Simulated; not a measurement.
Input file:

```yaml
crystal:
  periodic: [false, false, false]
  atoms:
    - {symbol: Ga, position_ang: [-0.023560, 0.321095, 1.533317]}
    - {symbol: Al, position_ang: [-0.042639, -1.756433, 0.013178]}
    - {symbol: Ga, position_ang: [0.023571, 0.364262, -1.538422]}
    - {symbol: H, position_ang: [1.140658, -0.390750, 0.000367]}
basis:
  gaussian: {orbitals: STO-3G}
magnetization: {spin_polarized: false, initial_magnetization: 2}
correlation: {method: ccsd_t, frozen_orbitals: {Ga: 20}}
```

```sh
$ dft run in.yaml --threads 1 --pin off --events-out ev --progress --plain --max-ram 2393MiB
```

(1) One thing in this input was set wrong on purpose, beside settings that are merely unusual. What is the gravest fault, and what does the program do?

Answers

(1) Wrong frozen-orbital counts. How the run ends: refused.
```
Error: "frozen_orbitals" has no count for Al
```

Time and hardware: the CCSD(T)/STO-3G run behind this (4 atoms in its input) lasted 0.03 s of wall time on one thread of Arm Neoverse V2. The host was shared with other jobs. The program was a development build.
